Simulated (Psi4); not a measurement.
# CH (SMILES [CH]) at UMP2/def2-QZVP (density fitting, density fitting for correlation, sweep point 5)

Aim: the vertical doublet–quartet gap of CH at UMP2/def2-QZVP (density fitting, density fitting for correlation, sweep point 5), from 2 runs. 

Program for the calculation: Psi4 1.11.

### 1 The structure to begin with

The species is CH (2 atoms), meant as a doublet with charge 0. As SMILES, `[CH]`. The coordinates come from a PBE0-D4/def2-TZVP relaxation.

Bond lengths: C1–H2 1.122 Å.

### 2 A single-point energy at UMP2/def2-QZVP (density fitting, density fitting for correlation, sweep point 5)

Contents of input.in:

```
memory 1600 MB

molecule system {
  0 2
  C      0.000000     0.000000    -0.004060
  H      0.000000     0.000000     1.118400
  symmetry c1
}

set reference uhf
set puream true
set scf_type df
set num_frozen_docc 1
set maxiter 100

energy_value = energy("mp2/def2-QZVP")
```

Run with:

```sh
psi4 input.in input.out -n 1
```

input.out:

```text
[...]
  Running in c1 symmetry.
[...]
  Nuclear repulsion =    2.828664953780090
[...]
  Multiplicity = 2
[...]
  Nalpha       = 4
  Nbeta        = 3
[...]
    Number of basis functions: 87
[...]
   @DF-UHF iter   1:   -38.27094244787159   -8.07003e-01   1.42936e-03 ADIIS/DIIS
[...]
   @DF-UHF iter  11:   -38.28410260612441   -2.14797e-11   6.47625e-09 DIIS
[...]
   @S^2 Observed:                7.595756082E-01
[...]
    Orbital Energies [Eh]
    ---------------------
    Alpha Occupied:
       1A    -11.325898     2A     -0.878604     3A     -0.472803
       4A     -0.425345
    Alpha Virtual:
       5A      0.027602     6A      0.119739     7A      0.214874
       8A      0.220691     9A      0.258982    10A      0.319220
      11A      0.485097    12A      0.567759    13A      0.579724
      14A      0.618169    15A      0.619265    16A      0.801669
      17A      0.888878    18A      0.905408    19A      0.908253
      20A      0.921250    21A      0.957935    22A      1.077146
      23A      1.317300    24A      1.822754    25A      1.822871
[...]
  @DF-UHF Final Energy:   -38.28410260612441
   => Energetics <=
    Nuclear Repulsion Energy =              2.8286649537800899
    One-Electron Energy =                 -56.6008902044948456
    Two-Electron Energy =                  15.4881226445903462
    Total Energy =                        -38.2841026061244065
  UHF NO Occupations:
  HONO-2 :    2  A 1.9994778
  HONO-1 :    3  A 1.9957268
[...]
 Multipole Moments:
 ------------------------------------------------------------------------------------
     Multipole            Electronic (a.u.)      Nuclear  (a.u.)        Total (a.u.)
 ------------------------------------------------------------------------------------
 L = 1.  Multiply by 2.5417464519 to convert [e a0] to [Debye]
 Dipole X            :         -0.0000000            0.0000000           -0.0000000
 Dipole Y            :         -0.0000000            0.0000000           -0.0000000
 Dipole Z            :         -0.3436266            0.9707437            0.6271171
 Magnitude           :                                                    0.6271171
[...]
```

Run time: 3.3 s. Hardware: 1 thread of Intel Xeon at 2.70GHz, shared host; peak memory 0.23 GiB.

### 3 The quartet, same level

Contents of calc.inp:

```
memory 1600 MB

molecule {
  0 4
  C      0.000000     0.000000    -0.004060
  H      0.000000     0.000000     1.118400
  symmetry c1
}

set {
  basis           def2-QZVP
  reference       uhf
  puream          true
  scf_type        df
  num_frozen_docc 1
  maxiter         100
}

result = energy("mp2")
```

Run with:

```sh
psi4 -n 1 calc.inp calc.out
```

calc.out:

```text
[...]
  Running in c1 symmetry.
[...]
  Nuclear repulsion =    2.828664953780090
[...]
  Multiplicity = 4
[...]
  Nalpha       = 5
  Nbeta        = 2
[...]
    Number of basis functions: 87
[...]
   @DF-UHF iter   1:   -38.27006607950027   -8.06126e-01   1.47566e-03 DIIS/ADIIS
[...]
   @DF-UHF iter  11:   -38.29015205739719   -1.72307e-11   7.09451e-09 DIIS
[...]
   @S^2 Observed:                3.754250023E+00
[...]
    Orbital Energies [Eh]
    ---------------------
    Alpha Occupied:
       1A    -11.302565     2A     -0.938849     3A     -0.563075
       4A     -0.435787     5A     -0.435787
    Alpha Virtual:
       6A      0.120017     7A      0.199351     8A      0.213301
       9A      0.213301    10A      0.308206    11A      0.479398
      12A      0.555022    13A      0.555022    14A      0.605496
      15A      0.605496    16A      0.775163    17A      0.842513
      18A      0.892793    19A      0.892793    20A      0.925363
      21A      0.925363    22A      1.088639    23A      1.310469
      24A      1.821646    25A      1.821646    26A      1.900589
[...]
  @DF-UHF Final Energy:   -38.29015205739719
   => Energetics <=
    Nuclear Repulsion Energy =              2.8286649537800899
    One-Electron Energy =                 -56.6550104224742910
    Two-Electron Energy =                  15.5361934112970133
    Total Energy =                        -38.2901520573971865
  UHF NO Occupations:
  HONO-2 :    3  A 1.0000000
  HONO-1 :    4  A 1.0000000
[...]
 Multipole Moments:
 ------------------------------------------------------------------------------------
     Multipole            Electronic (a.u.)      Nuclear  (a.u.)        Total (a.u.)
 ------------------------------------------------------------------------------------
 L = 1.  Multiply by 2.5417464519 to convert [e a0] to [Debye]
 Dipole X            :         -0.0000000            0.0000000           -0.0000000
 Dipole Y            :         -0.0000000            0.0000000           -0.0000000
 Dipole Z            :         -0.7388532            0.9707437            0.2318905
 Magnitude           :                                                    0.2318905
[...]
```

Wall time 3.3 s (1 thread of Intel Xeon at 2.70GHz, shared host); peak memory 0.23 GiB.

### 4 Summary of results

Level: UMP2/def2-QZVP (density fitting, density fitting for correlation, sweep point 5), 1 core orbital frozen.

```
                                                           quantity         value
                                              doublet: total energy  -38.39224 Eh
doublet: HOMO energy (Hartree–Fock orbitals) (highest over α and β)     -11.57 eV
 doublet: LUMO energy (Hartree–Fock orbitals) (lowest over α and β)       0.75 eV
                doublet: correlation energy (1 core orbital frozen)    -108.1 mEh
                         doublet: ⟨S²⟩ of the reference determinant         0.760
                                              quartet: total energy  -38.37405 Eh
quartet: HOMO energy (Hartree–Fock orbitals) (highest over α and β)     -11.86 eV
 quartet: LUMO energy (Hartree–Fock orbitals) (lowest over α and β)       1.07 eV
                quartet: correlation energy (1 core orbital frozen)     -83.9 mEh
                         quartet: ⟨S²⟩ of the reference determinant         3.754
                   vertical energy of the quartet above the doublet      0.495 eV
```

**Reading.** At this shape the quartet lies 0.49 eV (47.8 kJ/mol) above the doublet.
